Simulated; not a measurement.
Spectroscopic constants of ClO, multiplicity 2 (the spin of the measured ground state).

D_e counts from the fitted minimum to each atom's lowest state at the same level, without counterpoise.

Cores are frozen in the correlated methods.

The values were computed with an electronic-structure code (Gaussian orbitals). Each number belongs to the level named beside it.

```tsv
level	bond energy D_e (eV)
B97M-V/def2-TZVPP	2.926
B3LYP/def2-TZVPP	2.845
PBE0/def2-TZVPP	2.896
BHLYP/def2-TZVPP	2.155
CAM-B3LYP/def2-TZVPP	2.803
wB97M-V/def2-TZVPP	2.877
B2PLYP/def2-TZVPP	2.716
CCSD/def2-TZVPP	2.264
CCSD/def2-QZVPP	[?]
```

Question: Complete the blanks.

Answer: 
- CCSD/def2-QZVPP, bond energy D_e (eV): 2.402

The program is a code for electronic structure.
